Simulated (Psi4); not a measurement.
CH6Si, triplet, at the geometry of the source list (a higher spin typed on purpose: for a closed-shell molecule this is an excited state), with bond 6-2 at 1.25 times its length; HF/6-31G in Psi4.

Psi4 was given this input:
```
memory 2 GB

molecule mol {
0 3
Si   -0.906000    0.103500   -0.020300
C     0.976300   -0.111500    0.021900
H    -1.479500   -0.798500   -1.021500
H    -1.232900    1.488000   -0.368400
H    -1.464500   -0.212300    1.296200
H     1.320925   -1.385875    0.342025
H     1.432800    0.545900    0.757000
H     1.421800    0.115900   -0.942800
}

set {
  basis 6-31g
  reference uhf
  stability_analysis check
  scf_type pk
}

energy('scf')
print_variables()
```

Output, abridged:

```
   => Loading Basis Set <=

    Name: 6-31G
    Role: ORBITAL
    Keyword: BASIS

         ---------------------------------------------------------
                                   SCF
               by Justin Turney, Rob Parrish, Andy Simmonett
                          and Daniel G. A. Smith
                              UHF Reference
         ---------------------------------------------------------

  ==> Geometry <==

    Molecular point group: c1
    Full point group: C1

    Geometry (in Angstrom), charge = 0, multiplicity = 3:

       Center              X                  Y                   Z               Mass
    ------------   -----------------  -----------------  -----------------  -----------------
         SI          -0.609786769629     0.075062476163    -0.015039309990    27.976926534650
         C            1.272513230371    -0.139937523837     0.027160690010    12.000000000000
         H           -1.183286769629    -0.826937523837    -1.016239309990     1.007825032230
         H           -0.936686769629     1.459562476163    -0.363139309990     1.007825032230
         H           -1.168286769629    -0.240737523837     1.301460690010     1.007825032230
         H            1.617138230371    -1.414312523837     0.347285690010     1.007825032230
         H            1.729013230371     0.517462476163     0.762260690010     1.007825032230
         H            1.718013230371     0.087462476163    -0.937539309990     1.007825032230

  Running in c1 symmetry.

  Rotational constants: A =      1.78769  B =      0.35717  C =      0.35290 [cm^-1]
  Rotational constants: A =  53593.51844  B =  10707.71073  C =  10579.68531 [MHz]
  Nuclear repulsion =   61.882385070607789

  Charge       = 0
  Multiplicity = 3
  Electrons    = 26
  Nalpha       = 14
  Nbeta        = 12

  ==> Algorithm <==

  SCF Algorithm Type is PK.
  DIIS enabled.
  MOM disabled.
  Fractional occupation disabled.
  Guess Type is SAD.
  Energy threshold   = 1.00e-06
  Density threshold  = 1.00e-06
  Integral threshold = 1.00e-12

  ==> Primary Basis <==

  Basis Set: 6-31G
    Blend: 6-31G
    Number of shells: 24
    Number of basis functions: 34
    Number of Cartesian functions: 34
    Spherical Harmonics?: false
    Max angular momentum: 1

  ==> Integral Setup <==

  Using in-core PK algorithm.
   Calculation information:
      Number of atoms:                   8
      Number of AO shells:              24
      Number of primitives:             64
      Number of atomic orbitals:        34
      Number of basis functions:        34

      Integral cutoff                 1.00e-12
      Number of threads:                 1

  Performing in-core PK
  Using 354620 doubles for integral storage.
  We computed 44717 shell quartets total.
  Whereas there are 45150 unique shell quartets.

  ==> DiskJK: Disk-Based J/K Matrices <==

    J tasked:                  Yes
    K tasked:                  Yes
    wK tasked:                  No
    Schwarz Cutoff:          1E-12

  Minimum eigenvalue in the overlap matrix is 1.8977545997E-02.
  Reciprocal condition number of the overlap matrix is 4.2062101820E-03.
    Using symmetric orthogonalization.

  ==> Pre-Iterations <==

  SCF Guess: Superposition of Atomic Densities via on-the-fly atomic UHF (no occupation information).

   -------------------------
    Irrep   Nso     Nmo
   -------------------------
     A         34      34
   -------------------------
    Total      34      34
   -------------------------

  ==> Iterations <==

                        Total Energy        Delta E     RMS |[F,P]|

   @UHF iter SAD:  -329.43598974640690   -3.29436e+02   0.00000e+00
   @UHF iter   1:  -329.76207282014008   -3.26083e-01   8.23324e-03 ADIIS/DIIS
   @UHF iter   2:  -329.81305880797606   -5.09860e-02   4.86479e-03 ADIIS/DIIS
   @UHF iter   3:  -329.83282274894594   -1.97639e-02   1.40121e-03 ADIIS/DIIS
   @UHF iter   4:  -329.84296678326211   -1.01440e-02   1.16244e-03 ADIIS/DIIS
[...]
   @UHF iter  70:  -329.83204209913913   -7.33638e-04   4.20730e-04 ADIIS/DIIS
   @UHF iter  71:  -329.83189471790297    1.47381e-04   4.41093e-04 ADIIS/DIIS
   @UHF iter  72:  -329.83174889135785    1.45827e-04   4.64851e-04 ADIIS/DIIS
   @UHF iter  73:  -329.83399499062932   -2.24610e-03   2.32722e-04 ADIIS/DIIS
   @UHF iter  74:  -329.83184383941790    2.15115e-03   2.33418e-04 ADIIS/DIIS
   @UHF iter  75:  -329.82946847621110    2.37536e-03   3.24036e-04 ADIIS/DIIS
   @UHF iter  76:  -329.83185205809889   -2.38358e-03   2.93294e-04 ADIIS/DIIS
   @UHF iter  77:  -329.83146866919373    3.83389e-04   3.19561e-04 ADIIS/DIIS
   @UHF iter  78:  -329.83179281031175   -3.24141e-04   3.19154e-04 ADIIS/DIIS
   @UHF iter  79:  -329.83181810268582   -2.52924e-05   3.14863e-04 ADIIS/DIIS
   @UHF iter  80:  -329.83249333987362   -6.75237e-04   3.29482e-04 ADIIS/DIIS
   @UHF iter  81:  -329.83251397179919   -2.06319e-05   3.13221e-04 ADIIS/DIIS
   @UHF iter  82:  -329.83210041061960    4.13561e-04   3.26395e-04 ADIIS/DIIS
   @UHF iter  83:  -329.83226370418015   -1.63294e-04   3.16934e-04 ADIIS/DIIS
   @UHF iter  84:  -329.83399679499576   -1.73309e-03   3.23492e-04 ADIIS/DIIS
   @UHF iter  85:  -329.83395186548927    4.49295e-05   3.05588e-04 ADIIS/DIIS
   @UHF iter  86:  -329.83315944071165    7.92425e-04   2.01636e-04 ADIIS/DIIS
   @UHF iter  87:  -329.83298906820960    1.70373e-04   2.03651e-04 ADIIS/DIIS
   @UHF iter  88:  -329.83238648988436    6.02578e-04   1.97510e-04 ADIIS/DIIS
   @UHF iter  89:  -329.82888202635650    3.50446e-03   3.87807e-04 ADIIS/DIIS
   @UHF iter  90:  -329.82961876975287   -7.36743e-04   4.43952e-04 ADIIS/DIIS
   @UHF iter  91:  -329.83107998237142   -1.46121e-03   2.05602e-04 ADIIS/DIIS
   @UHF iter  92:  -329.83123645301032   -1.56471e-04   2.07357e-04 ADIIS/DIIS
   @UHF iter  93:  -329.83098106793028    2.55385e-04   2.15023e-04 ADIIS/DIIS
   @UHF iter  94:  -329.83126501532348   -2.83947e-04   1.77337e-04 ADIIS/DIIS
   @UHF iter  95:  -329.83123227407401    3.27412e-05   1.77429e-04 ADIIS/DIIS
   @UHF iter  96:  -329.83082918980415    4.03084e-04   2.60282e-04 ADIIS/DIIS
   @UHF iter  97:  -329.83153639082394   -7.07201e-04   1.83056e-04 ADIIS/DIIS
   @UHF iter  98:  -329.83180796217130   -2.71571e-04   1.80448e-04 ADIIS/DIIS
   @UHF iter  99:  -329.83034419861366    1.46376e-03   2.02610e-04 ADIIS/DIIS
   @UHF iter 100:  -329.83120540157023   -8.61203e-04   2.10423e-04 ADIIS/DIIS

PsiException: Could not converge SCF iterations in 100 iterations.

  Failed to converge.

Traceback (most recent call last):
  File "psi4", line 375, in <module>
  File "<string>", line 31, in <module>
  File "site-packages/psi4/driver/driver.py", line 533, in energy
  File "site-packages/psi4/driver/procrouting/proc.py", line 2760, in run_scf
  File "site-packages/psi4/driver/procrouting/proc.py", line 2047, in scf_helper
  File "site-packages/psi4/driver/procrouting/scf_proc/scf_iterator.py", line 93, in scf_compute_energy
  File "site-packages/psi4/driver/procrouting/scf_proc/scf_iterator.py", line 86, in scf_compute_energy
  File "site-packages/psi4/driver/procrouting/scf_proc/scf_iterator.py", line 609, in scf_iterate

psi4.driver.p4util.exceptions.SCFConvergenceError: Could not converge SCF iterations in 100 iterations.

Printing out the relevant lines from the Psithon --> Python processed input file:
    core.IO.set_default_namespace("mol")
    core.set_global_option("BASIS", "6-31g")
    core.set_global_option("REFERENCE", "uhf")
    core.set_global_option("STABILITY_ANALYSIS", "check")
    core.set_global_option("SCF_TYPE", "pk")
--> energy('scf')
    print_variables()

!-------------------------------------------------------!
!                                                       !
!  Could not converge SCF iterations in 100 iterations. !
!                                                       !
!-------------------------------------------------------!
```

The run did not converge; its last values are not results.
